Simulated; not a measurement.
A nudged elastic band was laid between two geometries of C3H3N (7 atoms, charge 0, multiplicity 1).

Theory: RKS B3LYP-D4/def2-SVP.

| Quantity | Value |
| --- | --- |
| movable images | 5 |
| climbing image | yes |
| spring | 5.0 eV/Å² |
| optimiser | quadratic models (default) |
| start path | through a guess of the saddle point |
| force threshold | 0.05 eV/Å |
| iteration limit | 60 |
| end points | relaxed |

Image 0:

```xyz
7
Properties=species:S:1:pos:R:3
C -1.140 -0.688 0.452
C 0.209 -0.210 0.384
C 0.655 0.593 -0.592
N -2.230 -1.083 0.522
H 0.873 -0.542 1.189
H 1.694 0.930 -0.602
H 0.001 0.932 -1.400
```

Image 6:

```xyz
7
Properties=species:S:1:pos:R:3
C -0.897 -0.376 0.109
C 0.329 -0.342 0.637
C 0.652 0.578 -0.574
N -0.523 0.549 -1.084
H 0.838 -0.766 1.504
H 1.534 1.114 -0.951
H -1.871 -0.825 0.313
```

Question: Which bonds break or form, and what moves?

Answer: Bonds broken: C3–H7. Bonds formed: C1–H7, C3–N4.

Question: Give the energies along the band, and the barrier.

Answer: The run converged. The highest image is number 3 of 0 to 6, 527.1 kJ/mol above the first end and 242.7 kJ/mol above the last; the last end lies 284.4 kJ/mol above the first. The profile has 2 maxima (images 3, 5) with wells between them (image 4): this band takes more than one step, which may be the mechanism or a detour left from its start path. Neighbouring images differ by up to 2.5 eV, so the band resolves the path poorly. A vibrational analysis at the climbing image gives one clearly imaginary mode, 1327i cm⁻¹: a first-order saddle point. The orbitals stay closed-shell, which can raise the energy where a bond breaks towards radicals; this wasn't checked here.

| image | path coordinate (Å) | energy (kJ/mol) | C3–H7 (Å) | C1–H7 (Å) | C3–N4 (Å) |
| --- | --- | --- | --- | --- | --- |
| 0 | 0.00 | 0.0 | 1.09 | 2.71 | 3.52 |
| 1 | 0.95 | 59.7 | 1.09 | 2.30 | 3.03 |
| 2 | 1.91 | 284.8 | 1.12 | 2.07 | 2.45 |
| 3 | 2.86 | 527.1 | 1.38 | 2.00 | 1.71 |
| 4 | 4.46 | 397.6 | 2.32 | 2.14 | 1.48 |
| 5 | 6.06 | 448.1 | 2.32 | 1.13 | 1.37 |
| 6 | 7.65 | 284.4 | 3.02 | 1.09 | 1.28 |

Question: What is the geometry of the highest image?

Answer: 
```xyz
7
Properties=species:S:1:pos:R:3:forces:R:3
C -0.890 -0.293 0.585 0.04 -0.01 0.00
C 0.439 -0.678 0.600 -0.02 0.03 0.05
C 0.403 0.348 -0.366 0.01 0.01 -0.04
N -1.299 0.299 -0.509 -0.01 0.00 -0.02
H 1.162 -1.122 1.274 0.00 -0.02 -0.01
H 0.729 1.393 -0.276 0.00 -0.01 0.02
H -0.483 -0.016 -1.354 -0.01 -0.01 0.00
```

The band took 41 iterations and of the order of 5 core-minutes.

The run took 5 min on 1 thread of Intel(R) Xeon(R) Platinum 8488C (Sapphire Rapids), on a shared host, peak memory 0.17 GiB.
